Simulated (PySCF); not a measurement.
Species: thioacetone, C₃H₆S.
InChI=1S/C3H6S/c1-3(2)4/h1-2H3

Computed with PySCF 2.14.0, PBE0/6-31+G* geometry optimisation, gas phase.

Masses are those of the commonest isotopes; rigid-rotor values at the optimised geometry. 

Give the principal moments of inertia and the rotational constants in MHz.

Ia = 57.55, Ib = 102.98, Ic = 154.28 u·Å²; 505379 MHz·u·Å²/I gives A = 8782, B = 4908, C = 3276 MHz.

Classify the top.

An asymmetric top; Ray's κ = -0.407.

Is it planar, by Δ = Ic − Ia − Ib?

Not planar: Δ = Ic − Ia − Ib = -6.24 u·Å². For a rigid frame Δ = −2 Σ m c², so Σ m c² = 3.12 u·Å² lies off the ab plane, practically all of it from hydrogen. The atom farthest from that plane is 0.88 Å away.

Give the other two planar moments, Paa and Pbb, and the rms extents of the mass along the axes.

Paa = Σ m a² = (Ib + Ic − Ia)/2 = 99.86 and Pbb = Σ m b² = (Ia + Ic − Ib)/2 = 54.43 u·Å². With the mass M = 74.02 u, the rms extents √(P/M) along a, b and c are 1.16, 0.86, 0.21 Å.

Give the coordinates in the principal-axis frame, origin at the centre of mass.

The sense of each axis is arbitrary; atoms in the order of the calculation.
| atom | mass (u) | a (Å) | b (Å) | c (Å) |
| --- | --- | --- | --- | --- |
| C1 | 12.000 | -1.165 | -1.265 | 0.000 |
| C2 | 12.000 | -0.358 | 0.000 | 0.000 |
| C3 | 12.000 | -1.165 | 1.264 | 0.000 |
| S4 | 31.972 | 1.272 | 0.000 | 0.000 |
| H5 | 1.008 | -1.825 | -1.290 | -0.878 |
| H6 | 1.008 | -1.821 | -1.291 | 0.881 |
| H7 | 1.008 | -0.529 | -2.152 | -0.002 |
| H8 | 1.008 | -0.531 | 2.152 | 0.003 |
| H9 | 1.008 | -1.822 | 1.291 | -0.881 |
| H10 | 1.008 | -1.826 | 1.288 | 0.878 |

Predict some low-J microwave lines.

The dipole components are |μa| = 3.10 D, |μb| = 0.00 D, |μc| = 0.00 D; the symmetry axis of this C2v structure is a, so μb and μc vanish by symmetry and there are no b-type or c-type lines. Some lines, for components of 0.1 D or more:

```json
{"type": "a", "branch": "Q", "J(Ka,Kc)": "2(2,0) ← 2(2,1)", "MHz": "417", "lower level (cm⁻¹)": "1.445"}
{"type": "a", "branch": "Q", "J(Ka,Kc)": "4(3,1) ← 4(3,2)", "MHz": "465", "lower level (cm⁻¹)": "4.168"}
{"type": "a", "branch": "Q", "J(Ka,Kc)": "1(1,0) ← 1(1,1)", "MHz": "1632", "lower level (cm⁻¹)": "0.402"}
{"type": "a", "branch": "Q", "J(Ka,Kc)": "3(2,1) ← 3(2,2)", "MHz": "1931", "lower level (cm⁻¹)": "2.264"}
{"type": "a", "branch": "Q", "J(Ka,Kc)": "2(1,1) ← 2(1,2)", "MHz": "4896", "lower level (cm⁻¹)": "0.894"}
{"type": "a", "branch": "Q", "J(Ka,Kc)": "4(2,2) ← 4(2,3)", "MHz": "5068", "lower level (cm⁻¹)": "3.344"}
{"type": "a", "branch": "R", "J(Ka,Kc)": "1(0,1) ← 0(0,0)", "MHz": "8183", "lower level (cm⁻¹)": "0.000"}
{"type": "a", "branch": "Q", "J(Ka,Kc)": "3(1,2) ← 3(1,3)", "MHz": "9723", "lower level (cm⁻¹)": "1.623"}
{"type": "a", "branch": "R", "J(Ka,Kc)": "2(1,2) ← 1(1,1)", "MHz": "14734", "lower level (cm⁻¹)": "0.402"}
{"type": "a", "branch": "Q", "J(Ka,Kc)": "4(1,3) ← 4(1,4)", "MHz": "15855", "lower level (cm⁻¹)": "2.584"}
{"type": "a", "branch": "R", "J(Ka,Kc)": "2(0,2) ← 1(0,1)", "MHz": "15950", "lower level (cm⁻¹)": "0.273"}
{"type": "a", "branch": "R", "J(Ka,Kc)": "2(1,1) ← 1(1,0)", "MHz": "17998", "lower level (cm⁻¹)": "0.457"}
{"type": "a", "branch": "R", "J(Ka,Kc)": "3(1,3) ← 2(1,2)", "MHz": "21868", "lower level (cm⁻¹)": "0.894"}
{"type": "a", "branch": "R", "J(Ka,Kc)": "3(0,3) ← 2(0,2)", "MHz": "23036", "lower level (cm⁻¹)": "0.805"}
{"type": "a", "branch": "R", "J(Ka,Kc)": "3(2,2) ← 2(2,1)", "MHz": "24550", "lower level (cm⁻¹)": "1.445"}
{"type": "a", "branch": "R", "J(Ka,Kc)": "3(2,1) ← 2(2,0)", "MHz": "26064", "lower level (cm⁻¹)": "1.459"}
{"type": "a", "branch": "R", "J(Ka,Kc)": "3(1,2) ← 2(1,1)", "MHz": "26694", "lower level (cm⁻¹)": "1.057"}
{"type": "a", "branch": "R", "J(Ka,Kc)": "4(1,4) ← 3(1,3)", "MHz": "28803", "lower level (cm⁻¹)": "1.623"}
{"type": "a", "branch": "R", "J(Ka,Kc)": "4(0,4) ← 3(0,3)", "MHz": "29586", "lower level (cm⁻¹)": "1.573"}
{"type": "a", "branch": "R", "J(Ka,Kc)": "4(2,3) ← 3(2,2)", "MHz": "32404", "lower level (cm⁻¹)": "2.264"}
{"type": "a", "branch": "R", "J(Ka,Kc)": "4(3,2) ← 3(3,1)", "MHz": "33399", "lower level (cm⁻¹)": "3.054"}
{"type": "a", "branch": "R", "J(Ka,Kc)": "4(3,1) ← 3(3,0)", "MHz": "33795", "lower level (cm⁻¹)": "3.056"}
{"type": "a", "branch": "R", "J(Ka,Kc)": "4(1,3) ← 3(1,2)", "MHz": "34935", "lower level (cm⁻¹)": "1.947"}
{"type": "a", "branch": "R", "J(Ka,Kc)": "4(2,2) ← 3(2,1)", "MHz": "35541", "lower level (cm⁻¹)": "2.328"}
```

PBE0/6-31+G* frequencies: not computed here. These are rigid-rotor constants of the computed structure; measured ground-state constants (B0) also hold zero-point vibration. A rigid rotor knows nothing of internal rotation, which can split or shift real lines.

The PBE0/6-31+G* geometry optimisation behind this (10 atoms in its input) took 4.5 s on one thread of AMD EPYC 9R45, with a peak memory of 0.39 GiB. The host was shared with other jobs, which can slow a run.
